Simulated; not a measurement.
**Ligand exchange: C2H6O + SiH3(SH) → C2H6S + SiH3(OH)**

Species: C2H6O (ethanol) `CCO`, singlet; SiH3(SH) (sulfanylsilane), singlet; C2H6S (ethanethiol) `CCS`, singlet; SiH3(OH) (silanol), singlet. The partners trade OH for SH: C–OH and Si–SH bonds give way to C–SH and Si–OH.

Shapes, held fixed at every level: PBE0-D4/def2-TZVP. Flexible molecules stand in one conformer, not always the lowest. Programs: an electronic-structure code. The zero-point and thermal change to 298 K, harmonic and unscaled (PBE0-D4/def2-TZVP), is -1.8 kJ/mol.

(1) Estimate ΔH(298 K) of this reaction.

## Answers

(1) The highest level, CCSD(T)/CBS estimate, gives ΔH(298 K) = -68.5 kJ/mol; the levels span -73.4 to -46.0. The column of differences is taken from that level and isn't an error. No measured value is set beside it here. The CBS estimate extrapolates MP2 from def2-TZVPP and def2-QZVPP and adds CCSD(T) − MP2 in the triple-zeta set, cores frozen. Core time is wall time times threads, on shared x86 and Arm servers, and rough.

```
               level                    kind  ΔH(298 K) (kJ/mol)  less CCSD(T)/CBS estimate core time (sum over the molecules)
         HF/def2-SVP            Hartree–Fock               -46.0                      +22.5                                  –
    SPW92/def2-TZVPP                     LDA               -55.4                      +13.1                               11 s
r2SCAN-D4/def2-TZVPP                meta-GGA               -61.8                       +6.7                               25 s
  wB97M-V/def2-TZVPP  range-separated hybrid               -64.8                       +3.7                               53 s
  wB97X-V/def2-TZVPP  range-separated hybrid               -62.4                       +6.1                               41 s
      MP2/def2-TZVPP     perturbation theory               -73.4                       -4.9                                  –
    CCSD(T)/def2-SVP   coupled cluster or CI               -49.8                      +18.7                               10 s
CCSD(T)/CBS estimate   coupled cluster or CI               -68.5                        0.0                            3.9 min
```

Run times: 28 of the runs behind this (inputs of 6 to 9 atoms) needed 0.4 to 63 s of wall time each (median 3.8 s), on 2 to 4 threads of Intel Xeon Platinum 8259CL (where recorded). Of these: CCSD(T)/def2-SVP single point (4 runs), 0.4 to 2 s each; r2SCAN-D4/def2-TZVPP single point (4 runs), 2 to 3.2 s each; wB97X-V/def2-TZVPP single point (4 runs), 3 to 5.5 s each; wB97M-V/def2-TZVPP single point (4 runs), 3.9 to 7 s each; CCSD(T)/def2-TZVPP single point (4 runs), 5.5 to 30 s each; PBE0-D4/def2-TZVP vibrational analysis (4 runs), 22 to 63 s each. The times give a sense of scale, and aren't a controlled comparison. Some hosts were shared, and the program was a development build.
